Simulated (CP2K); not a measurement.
**C2H3F2 (1,1-difluoroethyl): a chain of runs**

Aim: a geometry optimisation (doublet C2H3F2, IPEA1-xTB), then energy and forces (singlet [C2H3F2]+, IPEA1-xTB), then a structure relaxation (singlet [C2H3F2]+, IPEA1-xTB), then energy and forces (doublet C2H3F2, IPEA1-xTB) of C2H3F2. 

The results are computed with CP2K 2026.2.

1 further run of the same task is left out (set aside as unsound or not needed).

## Step 1: The molecule

C2H3F2 has 7 atoms, charge 0, and is taken as a doublet. As SMILES, `C[C](F)F`. The coordinates come from a GFN2-xTB relaxation. The run starts from this shape.

Bond lengths: C1–C2 1.478 Å, C2–F3 1.342 Å, C2–F4 1.342 Å, C1–H5 1.087 Å, C1–H6 1.087 Å, C1–H7 1.097 Å. Angles: C1–C2–F3 118.2°, C1–C2–F4 118.2°, F3–C2–F4 109.1°, C2–C1–H5 109.3°, C2–C1–H6 109.2°, C2–C1–H7 111.6°, H5–C1–H6 109.9°, H5–C1–H7 108.3°, H6–C1–H7 108.5°.

## Step 2: A geometry optimisation at IPEA1-xTB (run 1)

Input file molecule.inp:

```
&GLOBAL
  PROJECT molecule
  RUN_TYPE GEO_OPT
  PRINT_LEVEL LOW
&END GLOBAL

&FORCE_EVAL
  METHOD QUICKSTEP
  &DFT
    MULTIPLICITY 2
    UKS T
    ! Quickstep
    &QS
      METHOD XTB
      EPS_DEFAULT 1.0E-10
      &XTB
        GFN_TYPE TBLITE
        &TBLITE
          METHOD IPEA1
        &END TBLITE
        CHECK_ATOMIC_CHARGES F
      &END XTB
    &END QS
    &POISSON
      PERIODIC NONE
      POISSON_SOLVER ANALYTIC
    &END POISSON
    &SCF
      SCF_GUESS ATOMIC
      EPS_SCF 1.0E-06
      MAX_SCF 150
      ADDED_MOS 8
      &DIAGONALIZATION
        ALGORITHM STANDARD
      &END DIAGONALIZATION
      &MIXING
        METHOD DIRECT_P_MIXING
        ALPHA 0.4
      &END MIXING
    &END SCF
    &PRINT
      &MOMENTS
        PERIODIC F
        REFERENCE COM
        MAX_MOMENT 1
      &END MOMENTS
      &MULLIKEN OFF
      &END MULLIKEN
      &HIRSHFELD OFF
      &END HIRSHFELD
    &END PRINT
  &END DFT
  ! atoms, cell and kinds
  &SUBSYS
    &CELL
      ABC 14.6 15 13.6
      PERIODIC NONE
    &END CELL
    &COORD
      C     -0.174010     0.643610    -0.003990
      C      0.178250    -0.761240     0.288290
      F     -0.658040    -1.723950    -0.128640
      F      1.442750    -1.155510     0.075640
      H      0.507630     1.303510     0.527040
      H     -1.194840     0.830510     0.318510
      H     -0.101740     0.863070    -1.076850
    &END COORD
    &TOPOLOGY
      &CENTER_COORDINATES
      &END CENTER_COORDINATES
    &END TOPOLOGY
  &END SUBSYS
&END FORCE_EVAL

&MOTION
  &GEO_OPT
    OPTIMIZER BFGS
    MAX_ITER 100
    MAX_FORCE 4.5E-04
    RMS_FORCE 3.0E-04
  &END GEO_OPT
  &PRINT
    &TRAJECTORY
      &EACH
        GEO_OPT 1
      &END EACH
    &END TRAJECTORY
    &FORCES ON
      &EACH
        GEO_OPT 1
      &END EACH
    &END FORCES
    &RESTART OFF
    &END RESTART
    &RESTART_HISTORY OFF
    &END RESTART_HISTORY
  &END PRINT
&END MOTION
```

Launch:

```console
$ OMP_NUM_THREADS=1 cp2k.psmp -i molecule.inp -o molecule.out
```

What it wrote:

```text
CP2K| version string:                                       CP2K version 2026.2
[...]
 GLOBAL| Method name                                                        CP2K
[...]
 GLOBAL| Run type                                                        GEO_OPT
[...]
                             - Atoms:                                          7
[...]
                             - Spherical basis functions:                     26
[...]
 Number of electrons:                                                         13
[...]
  *** SCF run converged in    14 steps ***
[...]
 ENERGY| Total FORCE_EVAL ( QS ) energy [hartree]            -17.240355040087955
[...]
 OPT| Step number                                                              0
[...]
 OPT| Total energy [hartree]                                      -17.2403550401
[...]
 OPT| Step number                                                              5
[...]
 OPT| Total energy [hartree]                                      -17.2406904509
[...]
 OPT| Step number                                                              6
[...]
 OPT| Total energy [hartree]                                      -17.2406907607
[...]
 ***                    GEOMETRY OPTIMIZATION COMPLETED                      ***
[...]
  *** SCF run converged in     2 steps ***
[...]
  Fermi energy:                                                -0.34472562941431
[...]
 TB_DIPOLE| Moment [Debye]         -0.52896122       1.88938917       0.17386397
 TB_DIPOLE| Derivative [a.u.]       0.00000000       0.00000000       0.00000000
 ENERGY| Total FORCE_EVAL ( QS ) energy [hartree]            -17.240690760665363
[...]
```

It took 1.3 s on 1 thread of AMD EPYC 7R43 (Zen 3), shared host; peak memory 0.19 GiB.

The path in brief:

```tsv
step	energy from the first frame kept (eV)	largest force (eV/Å)
1	0.0000	0.2578
2	-0.0033	0.0654
3	-0.0037	0.0290
4	-0.0038	0.0173
5	-0.0038	0.0178
6	-0.0038	0.0030
7	-0.0038	0.0030
```

After the run. Bond lengths: C1–C2 1.477 Å, C2–F3 1.333 Å, C2–F4 1.333 Å, C1–H5 1.089 Å, C1–H6 1.089 Å, C1–H7 1.100 Å. Angles: C1–C2–F3 117.2°, C1–C2–F4 117.2°, F3–C2–F4 110.3°, C2–C1–H5 110.0°, C2–C1–H6 109.9°, C2–C1–H7 109.9°, H5–C1–H6 109.7°, H5–C1–H7 108.6°, H6–C1–H7 108.7°.

## Step 3: The singlet cation: energy and forces at IPEA1-xTB (run 2)

Input file calc.inp:

```
&GLOBAL
   PROJECT_NAME calc
   RUN_TYPE ENERGY_FORCE
   PRINT_LEVEL MEDIUM
&END GLOBAL

&FORCE_EVAL
   METHOD QS
   &DFT
      CHARGE 1
      MULTIPLICITY 1
      &QS
         METHOD XTB
         EPS_DEFAULT 1.0E-10
         &XTB
            GFN_TYPE TBLITE
            &TBLITE
               METHOD IPEA1
            &END TBLITE
            CHECK_ATOMIC_CHARGES F
         &END XTB
      &END QS
      &POISSON
         PERIODIC NONE
         POISSON_SOLVER ANALYTIC
      &END POISSON
      &SCF
         SCF_GUESS ATOMIC
         EPS_SCF 1.0E-06
         MAX_SCF 150
         ADDED_MOS 2
         &DIAGONALIZATION
            ALGORITHM STANDARD
         &END DIAGONALIZATION
         &MIXING
            METHOD DIRECT_P_MIXING
            ALPHA 0.4
         &END MIXING
         &SMEAR ON
            METHOD FERMI_DIRAC
            ELECTRONIC_TEMPERATURE [K] 300
         &END SMEAR
      &END SCF
      &PRINT
         &MOMENTS
            PERIODIC F
            REFERENCE COM
            MAX_MOMENT 1
         &END MOMENTS
         &MO ON
            ENERGIES T
            OCCUPATION_NUMBERS T
            NDIGITS 6
            &EACH
               QS_SCF 0
            &END EACH
            ADD_LAST NUMERIC
         &END MO
         &HIRSHFELD OFF
         &END HIRSHFELD
      &END PRINT
   &END DFT
   &SUBSYS
      &CELL
         ABC [angstrom] 14.6 15 13.6
         PERIODIC NONE
      &END CELL
      &COORD
         C      7.002558     8.348093     7.079792
         C      7.355158     6.942713     7.367026
         F      6.513490     6.002755     6.935577
         F      8.616610     6.573138     7.142582
         H      7.683967     9.017713     7.603481
         H      5.978996     8.545758     7.396020
         H      7.081537     8.541365     5.999860
      &END COORD
      &TOPOLOGY
         &CENTER_COORDINATES
         &END CENTER_COORDINATES
      &END TOPOLOGY
   &END SUBSYS
   &PRINT
      &FORCES ON
      &END FORCES
   &END PRINT
&END FORCE_EVAL
```

Launch:

```console
$ OMP_NUM_THREADS=1 cp2k.psmp calc.inp > calc.out
```

What it wrote:

```text
CP2K| version string:                                       CP2K version 2026.2
[...]
 GLOBAL| Method name                                                        CP2K
[...]
 GLOBAL| Run type                                                   ENERGY_FORCE
[...]
                             - Atoms:                                          7
[...]
                             - Spherical basis functions:                     26
[...]
 Number of electrons:                                                         24
[...]
  *** SCF run converged in    20 steps ***
[...]
  Fermi energy:                                                -0.65453772224572
[...]
 TB_DIPOLE| Moment [Debye]         -1.09551699       4.13841237      -0.12341862
 TB_DIPOLE| Derivative [a.u.]       0.00000000       0.00000000       0.00000000
[...]
 ENERGY| Total FORCE_EVAL ( QS ) energy [hartree]            -16.751385321848222
 FORCES| Atomic forces [hartree/bohr]
 FORCES|   Atom     x               y               z               |f|
 FORCES|      1 -7.50815507E-04 -1.94074173E-02  4.97479138E-02   5.34047423E-02
 FORCES|      2  2.18011349E-02 -2.95614683E-02 -1.37440839E-01   1.42264381E-01
 FORCES|      3  4.69009154E-02  4.56884009E-02  5.12497614E-02   8.31484449E-02
 FORCES|      4 -7.17385362E-02  1.33819347E-02  3.95703680E-02   8.30139011E-02
 FORCES|      5  3.93148645E-03  2.59687957E-03 -1.83771200E-03   5.05742568E-03
 FORCES|      6 -3.92250980E-03  2.85582739E-04 -2.48842178E-03   4.65401801E-03
 FORCES|      7  3.77832484E-03 -1.29839123E-02  1.19892994E-03   1.35755350E-02
 FORCES| Sum    -8.32667268E-17 -1.82145965E-16  3.61039323E-16
 FORCES| Total atomic force                                       4.12867889E-16
[...]
```

Wall time 1.1 s (1 thread of AMD EPYC 7R43 (Zen 3), shared host); peak memory 0.18 GiB.

## Step 4: The singlet cation: a geometry optimisation at IPEA1-xTB (run 3)

Input file qs.inp:

```
&GLOBAL
  PROJECT qs
  RUN_TYPE GEO_OPT
  PRINT_LEVEL LOW
&END GLOBAL
&FORCE_EVAL
  METHOD Quickstep
  &DFT
    CHARGE 1
    MULTIPLICITY 1
    &QS
      METHOD XTB
      EPS_DEFAULT 1.0E-10
      &XTB
        GFN_TYPE TBLITE
        &TBLITE
          METHOD IPEA1
        &END TBLITE
        CHECK_ATOMIC_CHARGES F
      &END XTB
    &END QS
    &POISSON
      PERIODIC NONE
      POISSON_SOLVER ANALYTIC
    &END POISSON
    &SCF
      SCF_GUESS ATOMIC
      EPS_SCF 1.0E-06
      MAX_SCF 150
      ADDED_MOS 2
      &DIAGONALIZATION
        ALGORITHM STANDARD
      &END DIAGONALIZATION
      &MIXING
        METHOD DIRECT_P_MIXING
        ALPHA 0.4
      &END MIXING
      &SMEAR ON
        METHOD FERMI_DIRAC
        ELECTRONIC_TEMPERATURE [K] 300
      &END SMEAR
    &END SCF
    &PRINT
      &MOMENTS
        PERIODIC F
        REFERENCE COM
        MAX_MOMENT 1
      &END MOMENTS
      &MULLIKEN OFF
      &END MULLIKEN
      &HIRSHFELD OFF
      &END HIRSHFELD
    &END PRINT
  &END DFT
  &SUBSYS
    &CELL
      ABC [angstrom] 14.6 15 13.6
      PERIODIC NONE
    &END CELL
    &COORD
      C      7.002558     8.348093     7.079792
      C      7.355158     6.942713     7.367026
      F      6.513490     6.002755     6.935577
      F      8.616610     6.573138     7.142582
      H      7.683967     9.017713     7.603481
      H      5.978996     8.545758     7.396020
      H      7.081537     8.541365     5.999860
    &END COORD
    &TOPOLOGY
      &CENTER_COORDINATES
      &END CENTER_COORDINATES
    &END TOPOLOGY
  &END SUBSYS
&END FORCE_EVAL
&MOTION
  &GEO_OPT
    OPTIMIZER BFGS
    MAX_ITER 100
    MAX_FORCE 4.5E-04
    RMS_FORCE 3.0E-04
  &END GEO_OPT
  &PRINT
    &TRAJECTORY
      &EACH
        GEO_OPT 1
      &END EACH
    &END TRAJECTORY
    &FORCES ON
      &EACH
        GEO_OPT 1
      &END EACH
    &END FORCES
    &RESTART OFF
    &END RESTART
    &RESTART_HISTORY OFF
    &END RESTART_HISTORY
  &END PRINT
&END MOTION
```

Launch:

```console
$ OMP_NUM_THREADS=1 cp2k.psmp qs.inp > qs.out
```

What it wrote:

```text
CP2K| version string:                                       CP2K version 2026.2
[...]
 GLOBAL| Method name                                                        CP2K
[...]
 GLOBAL| Run type                                                        GEO_OPT
[...]
                             - Atoms:                                          7
[...]
                             - Spherical basis functions:                     26
[...]
 Number of electrons:                                                         24
[...]
  *** SCF run converged in    20 steps ***
[...]
 ENERGY| Total FORCE_EVAL ( QS ) energy [hartree]            -16.751385321848222
[...]
 OPT| Step number                                                              0
[...]
 OPT| Total energy [hartree]                                      -16.7513853218
[...]
 OPT| Step number                                                              7
[...]
 OPT| Total energy [hartree]                                      -16.7945195774
[...]
 OPT| Step number                                                              8
[...]
 OPT| Total energy [hartree]                                      -16.7945202014
[...]
 ***                    GEOMETRY OPTIMIZATION COMPLETED                      ***
[...]
  *** SCF run converged in     1 steps ***
[...]
  Fermi energy:                                                -0.58947975179481
[...]
 TB_DIPOLE| Moment [Debye]         -0.97264966       3.78117774      -0.41119750
 TB_DIPOLE| Derivative [a.u.]       0.00000000       0.00000000       0.00000000
 ENERGY| Total FORCE_EVAL ( QS ) energy [hartree]            -16.794520201370826
[...]
```

It took 1.2 s on 1 thread of AMD EPYC 7R43 (Zen 3), shared host; peak memory 0.18 GiB.

The path in brief:

```tsv
step	energy from the first frame kept (eV)	largest force (eV/Å)
1	0.0000	4.8008
2	-0.5426	1.2617
3	-0.5721	0.5539
4	-0.5932	0.3942
5	-0.6038	0.2818
6	-0.6082	0.1201
7	-0.6086	0.0359
8	-0.6087	0.0230
9	-0.6087	0.0230
```

After the run. Bond lengths: C1–C2 1.429 Å, C2–F3 1.251 Å, C2–F4 1.251 Å, C1–H5 1.091 Å, C1–H6 1.091 Å, C1–H7 1.103 Å. Angles: C1–C2–F3 122.9°, C1–C2–F4 122.7°, F3–C2–F4 114.4°, C2–C1–H5 111.4°, C2–C1–H6 111.5°, C2–C1–H7 105.0°, H5–C1–H6 114.1°, H5–C1–H7 107.0°, H6–C1–H7 107.3°.

## Step 5: Energy and forces at IPEA1-xTB (run 4)

Input file run.inp:

```
&FORCE_EVAL
  METHOD QUICKSTEP
  &DFT
    CHARGE 0
    MULTIPLICITY 2
    UKS T
    &QS
      METHOD XTB
      EPS_DEFAULT 1.0E-10
      &XTB
        GFN_TYPE TBLITE
        &TBLITE
          METHOD IPEA1
        &END TBLITE
        CHECK_ATOMIC_CHARGES F
      &END XTB
    &END QS
    &POISSON
      PERIODIC NONE
      POISSON_SOLVER ANALYTIC
    &END POISSON
    &SCF
      SCF_GUESS ATOMIC
      EPS_SCF 1.0E-06
      MAX_SCF 150
      ADDED_MOS 8
      &DIAGONALIZATION
        ALGORITHM STANDARD
      &END DIAGONALIZATION
      &MIXING
        METHOD DIRECT_P_MIXING
        ALPHA 0.4
      &END MIXING
    &END SCF
    &PRINT
      &MOMENTS
        PERIODIC F
        REFERENCE COM
        MAX_MOMENT 1
      &END MOMENTS
      &MO ON
        ENERGIES T
        OCCUPATION_NUMBERS T
        NDIGITS 6
        &EACH
          QS_SCF 0
        &END EACH
        ADD_LAST NUMERIC
      &END MO
      &HIRSHFELD OFF
      &END HIRSHFELD
    &END PRINT
  &END DFT
  &SUBSYS
    &CELL
      ABC [angstrom] 14.6 14.9 13.6
      PERIODIC NONE
    &END CELL
    &COORD
      C      7.004892     8.327952     7.087089
      C      7.375675     6.948855     7.124577
      F      6.544672     6.019668     7.025479
      F      8.563523     6.571544     7.227947
      H      7.727491     8.949436     7.617906
      H      5.972637     8.472471     7.408138
      H      7.058822     8.609869     6.021581
    &END COORD
    &TOPOLOGY
      &CENTER_COORDINATES
      &END CENTER_COORDINATES
    &END TOPOLOGY
  &END SUBSYS
  &PRINT
    &FORCES ON
    &END FORCES
  &END PRINT
&END FORCE_EVAL

&GLOBAL
  PROJECT run
  RUN_TYPE ENERGY_FORCE
  PRINT_LEVEL MEDIUM
&END GLOBAL
```

Launch:

```console
$ OMP_NUM_THREADS=1 cp2k.psmp run.inp > run.out
```

What it wrote:

```text
CP2K| version string:                                       CP2K version 2026.2
[...]
 GLOBAL| Method name                                                        CP2K
[...]
 GLOBAL| Run type                                                   ENERGY_FORCE
[...]
                             - Atoms:                                          7
[...]
                             - Spherical basis functions:                     26
[...]
 Number of electrons:                                                         13
[...]
  *** SCF run converged in    41 steps ***
[...]
  Fermi energy:                                                -0.26596137986613
[...]
 TB_DIPOLE| Moment [Debye]         -0.45725250       1.69584538      -0.05920273
 TB_DIPOLE| Derivative [a.u.]       0.00000000       0.00000000       0.00000000
[...]
 ENERGY| Total FORCE_EVAL ( QS ) energy [hartree]            -17.213481194444331
 FORCES| Atomic forces [hartree/bohr]
 FORCES|   Atom     x               y               z               |f|
 FORCES|      1 -4.50938211E-03  2.69542614E-02 -2.22776523E-02   3.52584816E-02
 FORCES|      2 -2.05795120E-02  6.62518554E-02  2.12822353E-02   7.25655442E-02
 FORCES|      3 -7.87767008E-02 -8.33394809E-02 -1.17172964E-02   1.15275898E-01
 FORCES|      4  1.10610110E-01 -3.16792059E-02  7.23863437E-03   1.15284719E-01
 FORCES|      5 -5.01944264E-03  1.54393899E-03  3.81941617E-03   6.49357313E-03
 FORCES|      6  2.69741515E-03  3.48457427E-03  4.45510451E-03   6.26627980E-03
 FORCES|      7 -4.42248772E-03  1.67840568E-02 -2.80044175E-03   1.75813945E-02
 FORCES| Sum     1.14491749E-16  1.28369537E-16 -3.38271078E-17
 FORCES| Total atomic force                                       1.75303657E-16
[...]
```

Run time: 1.1 s. Hardware: 1 thread of AMD EPYC 7R43 (Zen 3), shared host; peak memory 0.19 GiB.

## Step 6: What came out

```
                                                               quantity         value
                              run 1, IPEA1-xTB: total energy at the end  -17.24069 Eh
            run 1, IPEA1-xTB: dipole moment (from atomic charges alone)        1.97 D
                                    singlet cation, run 2: total energy  -16.75139 Eh
                                     singlet cation, run 2: HOMO energy     -20.59 eV
                                     singlet cation, run 2: LUMO energy     -16.91 eV
                                   singlet cation, run 2: HOMO–LUMO gap       3.68 eV
                        singlet cation, run 2: largest force on an atom    7.316 eV/Å
                         singlet cation, run 3: total energy at the end  -16.79452 Eh
                                         run 4, IPEA1-xTB: total energy  -17.21348 Eh
            run 4, IPEA1-xTB: dipole moment (from atomic charges alone)        1.76 D
                   run 4, IPEA1-xTB: HOMO energy (highest over α and β)      -7.60 eV
                    run 4, IPEA1-xTB: LUMO energy (lowest over α and β)      -6.87 eV
                             run 4, IPEA1-xTB: largest force on an atom    5.928 eV/Å
adiabatic ionisation energy (to the singlet cation, no zero-point term)     12.141 eV
```

xTB total energies overstate such differences by several eV unless an empirical shift is taken off; none is applied here. The largest force (run 4, IPEA1-xTB) is 5.93 eV/Å: the shape isn't a stationary point for this species at this level. The adiabatic ionisation energy (to the singlet cation, no zero-point term) is 12.14 eV (280 kcal/mol). The dipole (run 1, IPEA1-xTB) comes from point charges on the atoms alone, without atomic dipoles, so it is partial. The optimisation (run 1, IPEA1-xTB) took 6 steps and changed the energy by -0.009 eV. The optimisation (singlet cation, run 3) took 8 steps and changed the energy by -1.174 eV.
